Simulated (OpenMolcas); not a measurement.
**C2H3N (isocyanomethane): a chain of runs**

Wanted: a series of 13 runs (HF/ANO-R0, CASSCF(4,5)/ANO-R1, MC-PDFT[ftBLYP](4,5)/ANO-R1, CASPT2(4,5)/ANO-R1, RASPT2(4,5)/ANO-R1, MC-PDFT[tOPBE](4,5)/ANO-R1, MC-PDFT[ftPBE](4,5)/ANO-R1, CASPT2[IPEA 0](4,5)/ANO-R1, and more) of C2H3N. 

The results are computed with OpenMolcas 26.06.

1 further run of the same task is left out (it didn't finish).

## Step 1: The molecule

C2H3N has 6 atoms, charge 0, and is taken as a singlet. As SMILES, `[C-]#[N+]C`. The coordinates come from a PBE0-D4/def2-TZVP relaxation.

Bond lengths: C1–N2 1.164 Å, N2–C3 1.409 Å, C3–H4 1.091 Å, C3–H5 1.091 Å, C3–H6 1.091 Å. Angles: C1–N2–C3 180.0°, N2–C3–H4 109.9°, N2–C3–H5 109.9°, N2–C3–H6 109.9°, H4–C3–H5 109.1°, H4–C3–H6 109.1°, H5–C3–H6 109.1°.

## Step 2: The energy at HF/ANO-R0 (sfX2C) (run 1)

step1.inp

```
&GATEWAY
  Coord
  6
  bohr
  C      1.51072265    -3.25637606     1.67059348
  N      0.67124962    -1.44715227     0.74239781
  C     -0.34491281     0.74339936    -0.38138453
  H     -2.13686451     0.29526971    -1.29640881
  H      0.96536659     1.47993901    -1.79202728
  H     -0.66558044     2.18492024     1.05681044
  Basis=ANO-R0
  Group=NoSym

&SEWARD

&SCF
  PrOrbitals=0
```

Run with:

```
$ export MOLCAS_MEM=1860
$ pymolcas step1.inp > step1.log
```

Log:

```text
--- Start Module: gateway ---
[...]
--- Stop Module: gateway /rc=_RC_ALL_IS_WELL_ ---
--- Start Module: seward ---
[...]
      Basis functions           18
--- Stop Module: seward /rc=_RC_ALL_IS_WELL_ ---
--- Start Module: scf ---
[...]
       Convergence after  10 Iterations
[...]
::    Total SCF energy                               -131.5648756684
[...]
      Total spin, S                                     0.0000000000
[...]
      Total electronic charge=   22.000000
      Total            charge=   -0.000000
[...]
      Dipole Moment (debye):
      Origin of the operator (angstrom)=    0.2778   -0.5989    0.3072
                   X= -1.1925E+00               Y=  2.5705E+00               Z= -1.3187E+00           Total=  3.1254E+00
      Quadrupole Moment (debye*angstrom):
[...]
--- Stop Module: scf /rc=_RC_ALL_IS_WELL_ ---
[...]
```

It took 2 s on 1 thread of Arm Neoverse V1, shared host; peak memory 0.41 GiB.

## Step 3: The vertical excitations at CASSCF(4,5)/ANO-R1 (sfX2C, RICD fitting, 5 states averaged) (run 2)

step2.input

```
&GATEWAY
Coord
6
bohr
C      1.51072265    -3.25637606     1.67059348
N      0.67124962    -1.44715227     0.74239781
C     -0.34491281     0.74339936    -0.38138453
H     -2.13686451     0.29526971    -1.29640881
H      0.96536659     1.47993901    -1.79202728
H     -0.66558044     2.18492024     1.05681044
Basis=ANO-R0
Group=NoSym
&SEWARD
&RASSCF
FileOrb=$CurrDir/step1.ScfOrb
Spin=1
Nactel=4 0 0
Inactive=9
Ras2=5
CIRoot=5 5 1
OrbListing=Nothing
>>> COPY $Project.RunFile RUNFIL1
>>> COPY $Project.RasOrb INPORB
&GATEWAY
Coord
6
bohr
C      1.51072265    -3.25637606     1.67059348
N      0.67124962    -1.44715227     0.74239781
C     -0.34491281     0.74339936    -0.38138453
H     -2.13686451     0.29526971    -1.29640881
H      0.96536659     1.47993901    -1.79202728
H     -0.66558044     2.18492024     1.05681044
Basis=ANO-R1
Group=NoSym
RICD
&SEWARD
>>> COPY $Project.RunFile RUNFIL2
&EXPBAS
&RASSCF
FileOrb=$Project.ExpOrb
Spin=1
Nactel=4 0 0
Inactive=9
Ras2=5
CIRoot=5 5 1
OrbListing=NoCore
OrbAppear=Compact
```

Run with:

```
$ export MOLCAS_MEM=1860
$ pymolcas step2.input > step2.log
```

Log (excerpt; [...] marks lines left out):

```text
--- Start Module: gateway ---
[...]
      Basis functions           18
[...]
      Number of active orbitals                  5
[...]
      Spin quantum number                      0.0
[...]
      Active orbitals                            5
[...]
      Number of CSFs                            50
[...]
      Number of root(s) required                 5
[...]
      Convergence after 17 iterations
[...]
      printout of CI-coefficients larger than  0.05 for root  1
      energy=    -131.591945
      conf/sym  11111     Coeff  Weight
             1  22000  -0.97460 0.94985
             6  u20d0   0.13947 0.01945
            10  20020   0.07160 0.00513
            13  20002   0.07780 0.00605
            22  02020   0.13790 0.01902
[...]
      Natural orbitals and occupation numbers for root  1
      sym 1:   1.956184   1.977157   0.000054   0.053828   0.012779
      Natural orbitals and occupation numbers for root  2
      sym 1:   1.901060   1.000496   0.000015   0.098926   0.999503
      Natural orbitals and occupation numbers for root  3
      sym 1:   1.997196   1.000217   0.000132   0.999056   0.003398
[...]
::    RASSCF root number  1 Total energy:   -131.59194469
::    RASSCF root number  2 Total energy:   -131.28172306
[...]
      Basis functions           57
[...]
--- Start Module: expbas ---
[...]
      Convergence after 17 iterations
[...]
      Natural orbitals and occupation numbers for root  2
      sym 1:   1.005563   1.956951   0.000788   0.036715   0.999983
      Natural orbitals and occupation numbers for root  3
      sym 1:   1.908656   0.999182   0.000197   0.091238   1.000727
      Natural orbitals and occupation numbers for root  4
      sym 1:   1.992744   1.003755   0.004189   0.996462   0.002849
      Natural orbitals and occupation numbers for root  5
      sym 1:   1.884779   1.068716   0.929946   0.116034   0.000526
      ************************************************************************************************************************
      *                                                    Final results                                                     *
[...]
::    RASSCF root number  2 Total energy:   -131.70196161
::    RASSCF root number  3 Total energy:   -131.69403063
::    RASSCF root number  4 Total energy:   -131.67051811
::    RASSCF root number  5 Total energy:   -131.66933704
[...]
      Total electronic charge=   22.000000
      Total            charge=   -0.000000
[...]
```

Run time: 9 s. Hardware: 1 thread of Arm Neoverse V1, shared host; peak memory 0.41 GiB.

The roots found:

```csv
excited state,energy (eV)
1,8.431
2,8.647
3,9.286
4,9.319
```

Runs 3 to 11 aren't shown in full; the table further down has their settings and results.

## Step 4: The excited states at PC-NEVPT2(4,5)/ANO-R1 (sfX2C, RICD fitting, pt2 variant QD-PC-NEVPT2, 5 states averaged) (run 12)

step12.inp

```
* C2H3N NEVPT2
&gateway
coord
6
bohr
C      1.51072265    -3.25637606     1.67059348
N      0.67124962    -1.44715227     0.74239781
C     -0.34491281     0.74339936    -0.38138453
H     -2.13686451     0.29526971    -1.29640881
H      0.96536659     1.47993901    -1.79202728
H     -0.66558044     2.18492024     1.05681044
basis
ANO-R1
group
NoSym
ricd
&seward
&rasscf
fileorb
$CurrDir/step2.RasOrb
spin
1
nactel
4 0 0
inactive
9
ras2
5
ciroot
5 5 1
orblisting
NoCore
orbappear
Compact
&caspt2
pc-nevpt2
multistate
all
```

Run with:

```
$ export MOLCAS_MEM=1860
$ pymolcas step12.inp > step12.log
```

Log:

```text
--- Start Module: gateway ---
[...]
--- Stop Module: gateway /rc=_RC_ALL_IS_WELL_ ---
[...]
      Basis functions           57
[...]
--- Start Module: rasscf ---
[...]
      Number of active orbitals                  5
[...]
      Spin quantum number                      0.0
[...]
      Active orbitals                            5
[...]
      Number of CSFs                            50
[...]
      Number of root(s) required                 5
[...]
      Convergence after  4 iterations
[...]
      printout of CI-coefficients larger than  0.05 for root  1
      energy=    -132.011786
      conf/sym  11111     Coeff  Weight
             1  22000  -0.97691 0.95434
             6  u20d0   0.13208 0.01744
            10  20020   0.07182 0.00516
            13  20002   0.06886 0.00474
            22  02020   0.12631 0.01595
[...]
      Natural orbitals and occupation numbers for root  1
      sym 1:   1.962297   1.978810   0.001123   0.047796   0.009973
      Natural orbitals and occupation numbers for root  2
      sym 1:   1.005563   1.956951   0.000788   0.036715   0.999982
      Natural orbitals and occupation numbers for root  3
      sym 1:   1.908656   0.999163   0.000197   0.091238   1.000746
      Natural orbitals and occupation numbers for root  4
      sym 1:   1.992739   1.003758   0.004192   0.996461   0.002849
      Natural orbitals and occupation numbers for root  5
      sym 1:   1.884788   1.068708   0.929956   0.116022   0.000526
      ************************************************************************************************************************
      *                                                    Final results                                                     *
[...]
::    RASSCF root number  1 Total energy:   -132.01178569
::    RASSCF root number  2 Total energy:   -131.70196123
[...]
      Total electronic charge=   22.000000
      Total            charge=   -0.000000
[...]
      Dipole Moment (debye):
      Origin of the operator (angstrom)=    0.2778   -0.5989    0.3072
                   X=  1.3366E+00               Y= -2.6354E+00               Z=  1.2150E+00           Total=  3.1950E+00
      Quadrupole Moment (debye*angstrom):
[...]
--- Stop Module: rasscf /rc=_RC_ALL_IS_WELL_ ---
[...]
--- Start Module: caspt2 ---
[...]
::    QD-SC-NEVPT2 Root  2     Total energy:   -132.10820052
::    QD-SC-NEVPT2 Root  3     Total energy:   -132.10202042
::    QD-SC-NEVPT2 Root  4     Total energy:   -132.09066845
::    QD-SC-NEVPT2 Root  5     Total energy:   -132.08608780
[...]
--- Stop Module: caspt2 /rc=_RC_ALL_IS_WELL_ ---
[...]
```

Wall time 5.4 s (1 thread of Arm Neoverse V1, shared host).

The roots found:

```csv
excited state,energy (eV)
1,8.706
2,8.901
3,9.198
4,9.360
```

## Step 5: A geometry optimisation at CASSCF(4,5)/ANO-R1 (sfX2C, RICD fitting) (run 13)

step13.inp

```
>>> EXPORT MOLCAS_PRINT=2
&GATEWAY
Coord
6
bohr
C      1.51072265    -3.25637606     1.67059348
N      0.67124962    -1.44715227     0.74239781
C     -0.34491281     0.74339936    -0.38138453
H     -2.13686451     0.29526971    -1.29640881
H      0.96536659     1.47993901    -1.79202728
H     -0.66558044     2.18492024     1.05681044
Basis = ANO-R1
Group = NoSym
RICD
>>> COPY $CurrDir/step2.RasOrb $Project.RasOrb
>>> EXPORT MOLCAS_MAXITER=40
>>> Do While
&SEWARD
&RASSCF
FileOrb = $Project.RasOrb
Spin = 1
Nactel = 4 0 0
Inactive = 9
Ras2 = 5
OrbListing = Nothing
OrbAppear = Compact
&SLAPAF
>>> EndDo
```

Run with:

```
$ export MOLCAS_MEM=1860
$ pymolcas step13.inp > step13.log
```

Log (excerpt; [...] marks lines left out):

```text
--- Start Module: gateway ---
[...]
--- Stop Module: gateway /rc=_RC_ALL_IS_WELL_ ---
[...]
      Basis functions           57
[...]
      Number of active orbitals                  5
[...]
      Spin quantum number                      0.0
[...]
      Active orbitals                            5
[...]
      Number of CSFs                            50
[...]
      Number of root(s) required                 1
[...]
      Convergence after 14 iterations
[...]
      printout of CI-coefficients larger than  0.05 for root  1
      energy=    -132.043107
      conf/sym  11111     Coeff  Weight
             1  22000  -0.97866 0.95777
             8  20200   0.06502 0.00423
            10  20020   0.05648 0.00319
            13  20002   0.10406 0.01083
            22  02020   0.14212 0.02020
      Natural orbitals and occupation numbers for root  1
      sym 1:   1.955243   1.959325   0.012126   0.051082   0.022224
      ************************************************************************************************************************
      *                                                    Final results                                                     *
[...]
::    RASSCF root number  1 Total energy:   -132.04310669
[...]
--- Start Module: slapaf ---
[...]
--- Stop Module: slapaf /rc=_RC_INVOKED_OTHER_MODULE_ ---
--- Start Module: last_energy ---
[...]
      Convergence after  4 iterations
[...]
      Natural orbitals and occupation numbers for root  1
      sym 1:   1.955512   1.959444   0.012129   0.050786   0.022129
      ************************************************************************************************************************
      *                                                    Final results                                                     *
[...]
::    RASSCF root number  1 Total energy:   -132.04332023
[...]
      Total electronic charge=   22.000000
      Total            charge=   -0.000000
[...]
      Dipole Moment (debye):
      Origin of the operator (angstrom)=    0.2773   -0.5976    0.3066
                   X= -1.3974E+00               Y=  3.0239E+00               Z= -1.5494E+00           Total=  3.6738E+00
      Quadrupole Moment (debye*angstrom):
[...]
--- Stop Module: last_energy /rc=_RC_ALL_IS_WELL_ ---
[...]
```

Run time: 19 s. Hardware: 1 thread of Arm Neoverse V1, shared host.

Steps, from the record of the run:

```csv
step,energy from the first frame kept (eV),largest force (eV/Å)
0,0.0000,0.6283
1,-0.0053,0.2366
2,-0.0058,0.0483
3,-0.0058,0.0090
```

After the run. Bond lengths: C1–N2 1.162 Å, N2–C3 1.418 Å, C3–H4 1.082 Å, C3–H5 1.082 Å, C3–H6 1.082 Å. Angles: C1–N2–C3 179.9°, N2–C3–H4 109.9°, N2–C3–H5 109.2°, N2–C3–H6 109.6°, H4–C3–H5 109.4°, H4–C3–H6 109.5°, H5–C3–H6 109.3°.

## Step 6: The series

```csv
run,level,integral approximation,task,partner,energy (Eh),dipole moment (D) of the reference,wall time
1,HF/ANO-R0 (sfX2C),none,energy,base,-131.564876,3.13,2 s
2,"CASSCF(4,5)/ANO-R1 (sfX2C, RICD fitting, 5 states averaged)",RICD,excited,base,-132.011786,4.29,9 s
3,"MC-PDFT[ftBLYP](4,5)/ANO-R1 (sfX2C, RICD fitting)",RICD,energy,rattled,-132.768401,4.21,7.5 s
4,"CASPT2(4,5)/ANO-R1 (sfX2C, RICD fitting, ipea shift 0.25 Eh, pt2 variant SS, real shift 0.2 Eh, 5 states averaged)",RICD,excited,base,-132.415716,4.29,6 s
5,"RASPT2(4,5)/ANO-R1 (sfX2C, RICD fitting, ipea shift 0.25 Eh, pt2 variant SS, 5 states averaged)",RICD,excited,base,-132.419020,4.29,6.6 s
6,"MC-PDFT[tOPBE](4,5)/ANO-R1 (sfX2C, RICD fitting, hybrid share 0.25, 5 states averaged)",RICD,excited,base,-132.553549,4.29,7.2 s
7,"MC-PDFT[ftPBE](4,5)/ANO-R1 (sfX2C, RICD fitting, 5 states averaged)",RICD,excited,base,-132.693842,–,7.2 s
8,"CASPT2[IPEA 0](4,5)/ANO-R1 (sfX2C, RICD fitting, ipea shift 0 Eh, pt2 variant MS, 5 states averaged)",RICD,excited,base,-132.420009,4.29,6.3 s
9,"CASPT2[IPEA 0.1](4,5)/ANO-R1 (sfX2C, RICD fitting, ipea shift 0.1 Eh, pt2 variant RMS, 5 states averaged)",RICD,excited,triplet,-132.194904,1.91,7.2 s
10,"CASPT2[IPEA 0](4,5)/ANO-R1 (sfX2C, RICD fitting, ipea shift 0 Eh, pt2 variant MS, 5 states averaged, sigma1 shift 0.2)",RICD,excited,base,-132.420012,4.29,6 s
11,"CASSCF(4,5)/ANO-R1 (sfX2C, RICD fitting, root 2, 5 states averaged)",RICD,gradient,base,-131.701961,–,6.9 s
12,"PC-NEVPT2(4,5)/ANO-R1 (sfX2C, RICD fitting, pt2 variant QD-PC-NEVPT2, 5 states averaged)",RICD,excited,base,-132.431502,4.29,5.4 s
13,"CASSCF(4,5)/ANO-R1 (sfX2C, RICD fitting)",RICD,optimise,base,-132.043320,3.67,19 s
```

## Step 7: Results

| quantity | value |
| --- | --- |
| run 13, CASSCF(4,5)/ANO-R1: total energy at the end | -132.04332 Eh |
| run 13, CASSCF(4,5)/ANO-R1: dipole moment (CASSCF density) | 3.67 D |

**Reading.** In run 1 the basis is minimal, so the values are rough. All runs together took 96 s, the longest 19 s.
